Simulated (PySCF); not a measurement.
Excitations are Tamm–Dancoff values on a coarser integration grid. The basis has no diffuse functions, so Rydberg states are missing or too high.

Cartesian coordinates (Å):
```xyz
12

C     -1.3842    -0.3560    -0.2692
C     -0.4549     0.8158    -0.0218
O      0.8421     0.6341    -0.5383
C      1.6127    -0.2881     0.1801
H     -1.4312    -0.5864    -1.3358
H     -2.3922    -0.1109     0.0744
H     -1.0641    -1.2537     0.2636
H     -0.8434     1.7090    -0.5172
H     -0.3983     1.0342     1.0561
H      1.2355    -1.3146     0.0891
H      1.6552    -0.0283     1.2479
H      2.6229    -0.2551    -0.2290
```
Charge 0, spin multiplicity 1.

Problem. What brightest of the four lowest singlets (TDA), S1 excitation (TDA), T1 excitation (TDA), S1–T1 gap (TDA) and HOMO does PBE-D3(BJ)/def2-TZVP // PBE0-D3(BJ)/def2-TZVP run with PySCF give?

Solution. 
```json
{
  "brightest of the four lowest singlets (TDA)": "7.23 eV",
  "S1 excitation (TDA)": "6.37 eV",
  "T1 excitation (TDA)": "6.20 eV",
  "S1–T1 gap (TDA)": "0.17 eV",
  "HOMO": "-5.75 eV"
}
```
